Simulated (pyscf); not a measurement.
Four-centre exchange: `[OH][Hf]([F])([F])[F]` + `[H][H]` → `[OH2]` + `[F][HfH]([F])[F]`

Gas phase, singlet surface, charge 0. Bonds broken: O1–Hf2, H7–H8. Bonds formed: O1–H7, Hf2–H8. Optimised with ωB97X-D3(BJ)/def2-SVP in PySCF.

Transition state (Å):

```xyz
8

O     -0.4002     1.0973     0.5282
Hf     0.3706    -0.8346     1.0001
F      1.2940    -1.7615     2.3956
F     -0.8606    -2.0672     0.2263
F      1.8754    -0.5053    -0.1384
H     -0.0315     1.9295     0.2092
H     -0.5642     0.9253     1.7072
H     -0.4982     0.2333     2.5082
```

One imaginary mode, 1139i cm⁻¹; descent along it reached the two sides named, in the forms told below.

```tsv
bond	change	reactant side (Å)	saddle	product side
O1–Hf2	breaks	1.917	2.133	2.338
H7–H8	breaks	0.761	1.061	2.9
O1–H7	forms	2.7	1.203	0.966
Hf2–H8	forms	2.8	2.042	1.855
```

Electronic energies relative to the separated reactants (eV):

| level | barrier | reaction energy | reverse barrier |
|---|---|---|---|
| ωB97X-D3(BJ)/def2-TZVP | 1.33 | +1.68 | -0.35 |
| PBE/def2-TZVP | 1.20 | +1.61 | -0.41 |
| r²SCAN/def2-TZVP | 1.25 | +1.73 | -0.48 |
| B3LYP-D3(BJ)/def2-TZVP | 1.36 | +1.66 | -0.30 |
| PBE0-D3(BJ)/def2-TZVP | 1.23 | +1.60 | -0.36 |
| M06-2X/def2-TZVP | 1.38 | +1.72 | -0.33 |
| ωB97M-D3(BJ)/def2-TZVP | 1.37 | +1.61 | -0.24 |

With ωB97M-D3(BJ)/def2-TZVP energies and thermal terms (ideal gas, 1 atm, RRHO with modes under 100 cm⁻¹ raised to 100, one conformer, R ln 2 for chiral ones without a mode under 150 cm⁻¹), in eV:

```json
[
 {"T (K)": "298", "ΔH‡": "1.41", "ΔG‡": "1.76", "ΔH": "+1.71", "ΔG": "+1.63"},
 {"T (K)": "600", "ΔH‡": "1.36", "ΔG‡": "2.14", "ΔH": "+1.66", "ΔG": "+1.57"},
 {"T (K)": "900", "ΔH‡": "1.35", "ΔG‡": "2.53", "ΔH": "+1.62", "ΔG": "+1.54"},
 {"T (K)": "1200", "ΔH‡": "1.35", "ΔG‡": "2.93", "ΔH": "+1.59", "ΔG": "+1.52"}
]
```

On the product side the descent ends in an adduct with a Hf–O contact, 0.90 eV under the separated species and 0.55 eV under the saddle at ωB97X-D3(BJ)/def2-TZVP. At ωB97X-D3(BJ)/def2-TZVP, PBE, r²SCAN, B3LYP-D3(BJ), PBE0-D3(BJ), M06-2X, ωB97M-D3(BJ) the saddle lies under the separated products, which points to a path from their complex (located at ωB97X-D3(BJ) alone), and parting the products costs more than the saddle. What is counted as broken (Hf–O) persists as a longer contact in the product adduct; parting that adduct is a step of its own. At the saddle there is also a short H–Hf contact that neither side keeps. One saddle was located; it need not be the lowest between these sides. Elements past Kr carry the def2 core potentials, without spin-orbit coupling.
